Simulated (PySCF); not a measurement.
Saddle point of CH₄FNOS, closed shell (CH₃NOS ([NH2][C]([OH])[S]) + HF → CH₃NOS ([NH2][C]([O])[SH]) + HF; bonds formed: H1–F7, S5–H6; bonds broken: H1–O2, H6–F7), PBE0-D4/def2-TZVP structure:

```xyz
9
angstrom
H -0.8769 0.8300 -1.1213
O -0.7731 -0.2582 -0.7657
C 0.0903 -0.2901 0.1615
N 0.3607 -1.4696 0.7156
S 0.9141 1.1146 0.7228
H 0.1184 1.8974 -0.3013
F -0.7474 2.0106 -1.2491
H 1.0363 -1.5478 1.4530
H -0.1226 -2.2871 0.3845
```

Energies are electronic, without zero-point energy. Barriers and step energies count from the start structure reached by relaxing down the imaginary mode; all methods use the PBE0-D4 structures, on which another method's saddle can fall below an end. Program: PySCF 2.14 with density fitting (its default auxiliary sets; JK sets also for MP2 and CCSD(T)). Basis: def2-TZVPP, with def2-QZVPP for the basis limit. Cores are frozen in the correlated methods. B3LYP uses VWN-RPA correlation. Extrapolation: Hartree–Fock as exp(−7.88 √X), correlation as X^−2.97.

| method | barrier (kcal/mol) | step energy (kcal/mol) |
| --- | --- | --- |
| SPW92 | 0.70 | 3.07 |
| PBE-D4 | ? | 0.16 |
| r2SCAN-D4 | 5.88 | 0.12 |
| PBE0-D4 | 7.71 | 0.54 |
| B3LYP-D4 | ? | -0.90 |
| BHLYP-D4 | 11.81 | -0.78 |
| wB97M-V | 9.98 | 0.15 |
| HF | ? | -2.41 |
| MP2 | 9.40 | -0.43 |
| CCSD | 11.88 | -1.31 |
| CCSD(T) | 10.27 | -1.00 |

Task: Fill in the withheld barriers. (To be estimated.)

Result: The calculation gives: PBE-D4 4.63; HF 18.86; B3LYP-D4 8.35 kcal/mol. Each is the energy of the saddle less that of the start structure, by the same method.

For comparison, the barrier by CCSD(T) at an estimated basis limit (MP2 extrapolated from triple and quadruple zeta, plus CCSD(T) − MP2 in triple zeta) is 10.63 kcal/mol.

T1 diagnostic: at most 0.016.

Labels in which every atom is bracketed show which atoms are joined, not bond orders.

For scale, one of the runs: CCSD(T)/def2-TZVPP, 222 basis functions, launched by `OMP_NUM_THREADS=4 python run.py`. The run took 17 min on 4 CPU threads of an Arm Neoverse V1 (shared host), with 4.4 GiB of host memory at its peak.
